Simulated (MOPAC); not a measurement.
**MNDOD run of C4H6 (Bicyclo[1.1.0]butane)**

What is the vertical ionisation energy of C4H6 (Bicyclo[1.1.0]butane) at MNDOD? 

The results are computed with MOPAC 23.2.5.

5 further runs of the same task are left out: 1 that didn't finish, 4 set aside as unsound or not needed.

### Step 1. Starting point

C4H6: 10 atoms, total charge 0, spin state singlet. SMILES: `C1C2CC12`. The shape was relaxed beforehand at MNDOD.

Bond lengths: C1–C2 1.527 Å, C2–C3 1.527 Å, C1–C4 1.527 Å, C2–C4 1.536 Å, C3–C4 1.527 Å, C1–H5 1.098 Å, C1–H6 1.097 Å, C2–H7 1.074 Å, C3–H8 1.097 Å, C3–H9 1.098 Å, C4–H10 1.074 Å. Some angles: C1–C2–C3 98.6°, C1–C2–C4 59.8°, C3–C2–C4 59.8°, C2–C1–C4 60.4°, C2–C3–C4 60.4°, C1–C4–C2 59.8°, C1–C4–C3 98.6°, C2–C4–C3 59.8°, C1–C2–H7 130.7°, C3–C2–H7 130.7°.

### Step 2. Vibrational wavenumbers at MNDOD

The input, calc.mop:

```
MNDOD THERMO(298,398,100) FORCE THREADS=1 AUX(PRECISION=6)
job C4H6

C     -0.501895 +1     0.938635 +1    -0.546855 +1
C     -0.499464 +1    -0.576751 +1    -0.361378 +1
C      0.248764 +1    -0.643084 +1     0.967787 +1
C      0.793460 +1     0.228825 +1    -0.160839 +1
H     -0.584758 +1     1.326403 +1    -1.570561 +1
H     -1.023577 +1     1.600586 +1     0.155655 +1
H     -0.912736 +1    -1.357664 +1    -0.971996 +1
H     -0.167940 +1    -0.201995 +1     1.881924 +1
H      0.789215 +1    -1.569399 +1     1.202444 +1
H      1.788564 +1     0.325582 +1    -0.553246 +1
```

The run is started by

```console
$ mopac calc.mop
```

calc.out:

```text
MOPAC v23.2.5
MNDOD CALCULATION RESULTS
[...]
           Empirical Formula: C4 H6  =    10 atoms
      MOLECULAR POINT GROUP   :   C2v
[...]
 DIPOLE           X         Y         Z       TOTAL
 POINT-CHG.     0.012    -0.014    -0.023     0.029
 HYBRID         0.159    -0.185    -0.295     0.383
 SUM            0.171    -0.198    -0.318     0.412
          GRADIENT NORM =   0.13832
[...]
          ZERO POINT ENERGY      57.497 KCAL/MOL
[...]
 FREQUENCY           457.47         C  1 -- C  2         +12.8% (117.4%)      0.4%
[...]
 FREQUENCY           833.56         C  2 -- C  4         +13.8% ( 81.6%)    100.0%
[...]
 FREQUENCY          3382.69         C  1 -- H  5         +27.7% ( 52.2%)     97.1%
[...]
 FREQUENCY          3383.72         C  1 -- H  5         +28.0% ( 52.5%)     97.1%
[...]
 FREQUENCY          3504.25         C  4 -- H 10         +48.4% ( 70.8%)    100.0%
[...]
 FREQUENCY          3516.07         C  2 -- H  7         +47.6% ( 70.5%)    100.0%
[...]
   TEMP. (K)   PARTITION FUNCTION   H.O.F.    ENTHALPY  HEAT CAPACITY ENTROPY
                                   KCAL/MOL   CAL/MOLE    CAL/K/MOL  CAL/K/MOL
 298.00  VIB.     0.1264D+01                   485.4738     6.5269     2.0947
         ROT.     0.1252D+05                   888.3052     2.9809    21.7316
         INT.     0.1583D+05                  1373.7790     9.5078    23.8263
         TRA.     0.3846D+27                  1480.5087     4.9681    37.8841
         TOT.                       64.065    2854.2877    14.4759    61.7104
 298.00  VIB.     0.1264D+01                   485.4738     6.5269     2.0947
         ROT.     0.1252D+05                   888.3052     2.9809    21.7316
[...]
           FORCE CONSTANT IN CARTESIAN COORDINATES (Millidynes/A)
    ATOM   CHEMICAL       X               Y               Z
   NUMBER   SYMBOL  FORCE CONSTANT  FORCE CONSTANT  FORCE CONSTANT
      1       C       10.362802        8.081508        7.664301
      2       C       10.039861       11.242173        3.382196
      3       C        8.884056        9.560187        7.664368
      4       C        5.704545        5.380809       13.578876
      5       H        1.994426        4.246014        1.457270
      6       H        2.287115        1.519159        3.872252
      7       H        3.279917        4.193148        0.464739
      8       H        1.247068        2.559158        3.872300
      9       H        4.828661        1.411908        1.457141
     10       H        0.711966        0.721268        6.504571
[...]
 * JOB ENDED NORMALLY *
[...]
```

Wall time 0.08 s (1 thread of Arm Neoverse N1, shared host).

### Step 3. The doublet cation: the energy at MNDOD

The input, input.mop:

```
MNDOD UHF 1SCF CHARGE=1 DISP AUX(PRECISION=6) THREADS=1
job C4H6

C     -0.501895 +1     0.938635 +1    -0.546855 +1
C     -0.499464 +1    -0.576751 +1    -0.361378 +1
C      0.248764 +1    -0.643084 +1     0.967787 +1
C      0.793460 +1     0.228825 +1    -0.160839 +1
H     -0.584758 +1     1.326403 +1    -1.570561 +1
H     -1.023577 +1     1.600586 +1     0.155655 +1
H     -0.912736 +1    -1.357664 +1    -0.971996 +1
H     -0.167940 +1    -0.201995 +1     1.881924 +1
H      0.789215 +1    -1.569399 +1     1.202444 +1
H      1.788564 +1     0.325582 +1    -0.553246 +1
```

The run is started by

```console
$ mopac input.mop
```

input.out:

```text
MOPAC v23.2.5
MNDOD CALCULATION RESULTS
[...]
           Empirical Formula: C4 H6  =    10 atoms
      MOLECULAR POINT GROUP   :   C2v
[...]
     SCF FIELD WAS ACHIEVED
[...]
                              SUM =        284.27170 KCAL/MOL = FINAL HEAT OF FORMATION
          TOTAL ENERGY            =       -584.31039 EV
          ELECTRONIC ENERGY       =      -1994.64451 EV
          CORE-CORE REPULSION     =       1410.33412 EV
          COSMO AREA              =         98.70 SQUARE ANGSTROMS
          COSMO VOLUME            =         83.69 CUBIC ANGSTROMS
          IONIZATION POTENTIAL    =         17.527563 EV
          ALPHA SOMO LUMO (EV)    =        -17.528 -5.904
          BETA  SOMO LUMO (EV)    =        -18.382 -9.087
          NO. OF ALPHA ELECTRONS  =         11
          NO. OF BETA  ELECTRONS  =         10
          MOLECULAR WEIGHT        =         54.0914         POINT GROUP:  C2v
[...]
                             CARTESIAN COORDINATES
   1    C       -0.501895000     0.938635000    -0.546855000
   2    C       -0.499464000    -0.576751000    -0.361378000
   3    C        0.248764000    -0.643084000     0.967787000
   4    C        0.793460000     0.228825000    -0.160839000
   5    H       -0.584758000     1.326403000    -1.570561000
   6    H       -1.023577000     1.600586000     0.155655000
   7    H       -0.912736000    -1.357664000    -0.971996000
   8    H       -0.167940000    -0.201995000     1.881924000
   9    H        0.789215000    -1.569399000     1.202444000
  10    H        1.788564000     0.325582000    -0.553246000
           Empirical Formula: C4 H6  =    10 atoms
[...]
              NET ATOMIC CHARGES AND DIPOLE CONTRIBUTIONS
  ATOM NO.   TYPE          CHARGE      No. of ELECS.   s-Pop       p-Pop
    1          C           0.005923        3.9941     1.23559     2.75849
    2          C           0.059036        3.9410     1.28575     2.65521
    3          C           0.005958        3.9940     1.23559     2.75845
    4          C           0.059147        3.9409     1.28573     2.65512
    5          H           0.115449        0.8846     0.88455
    6          H           0.153278        0.8467     0.84672
    7          H           0.166235        0.8338     0.83377
    8          H           0.153258        0.8467     0.84674
    9          H           0.115469        0.8845     0.88453
   10          H           0.166246        0.8338     0.83375
 DIPOLE           X         Y         Z       TOTAL
 POINT-CHG.    -0.021     0.025     0.037     0.050
 HYBRID         0.229    -0.269    -0.395     0.530
 SUM            0.207    -0.244    -0.358     0.480
[...]
                    (S**2)  =    0.773010
[...]
 * JOB ENDED NORMALLY *
[...]
```

Run time: 0.04 s. Hardware: 1 thread of Arm Neoverse N1, shared host.

### Step 4. Summary of results

Level: MNDOD.

| quantity | value |
| --- | --- |
| run 2, MNDOD: heat of formation | 64.1 kcal/mol |
| run 2, MNDOD: lowest harmonic wavenumber | 457 cm⁻¹ |
| run 2, MNDOD: highest harmonic wavenumber | 3516 cm⁻¹ |
| run 2, MNDOD: zero-point energy | 240.6 kJ/mol |
| doublet cation: total energy | -21.47301 Eh |
| doublet cation: HOMO energy (over α and β) | -17.53 eV |
| doublet cation: LUMO energy (over α and β) | -9.09 eV |
| doublet cation: heat of formation | 284.3 kcal/mol |
| doublet cation: ⟨S²⟩ | 0.773 |
| vertical ionisation energy (to the doublet cation) | 9.549 eV |

The vertical ionisation energy comes to 9.55 eV (921 kJ/mol). All 24 modes (run 2, MNDOD) are real, so the shape is a minimum at this level.
